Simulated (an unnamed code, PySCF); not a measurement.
Stretching the C2–S3 bond in COS (SMILES O=C=S) (multiplicity 1 held, fragments rigid). Energies count from the point at 1.562 Å.
Geometry at that point (charge 0, multiplicity 1):
```xyz
3

O      0.000     0.000    -1.680
C      0.000     0.000    -0.525
S      0.000     0.000     1.037
```

U- levels take the lowest unrestricted solution at each point, which mixes spins at long bonds. Active spaces are followed from a long bond inwards. Levels need not reach the same state.

Cores are frozen in the correlated methods. Rows in 3-21G, 6-31G*, STO-3G carry no dispersion term and start afresh at each structure (6-31G* with six Cartesian d functions). MP2/6-31G* freezes PySCF's default core.

Run with the unnamed code (Gaussian basis) for Hartree–Fock, density functionals and correlated methods; PySCF for 3-21G rows, 6-31G* rows, STO-3G rows. Values without a source in brackets are computed.

Other levels give for the energy at R = 4.999 Å: U-PBE/cc-pV(T+d)Z 418.5; U-B3LYP/cc-pV(T+d)Z 363.9; U-wB97X-V/cc-pV(T+d)Z 362.5; FIC-MRCISD+Q on CASSCF(6,5)/cc-pV(T+d)Z 432.3 kJ/mol.

Common cheap choices:

```tsv
level	energy at R = 4.999 Å (kJ/mol)
R-HF/STO-3G	381.0
R-HF/3-21G	262.8
R-HF/6-31G*	348.5
R-B3LYP/6-31G*	481.5
R-MP2/6-31G*	474.3
```

Doubts at one or more of the structures used: a restricted determinant that unrestricted orbitals would lower (R-HF/STO-3G, R-HF/3-21G, R-HF/6-31G*, R-B3LYP/6-31G*, R-MP2/6-31G*); a spin-contaminated determinant (U-PBE/cc-pV(T+d)Z, U-B3LYP/cc-pV(T+d)Z, U-wB97X-V/cc-pV(T+d)Z).

The unnamed code is a quantum-chemistry and plane-wave program.
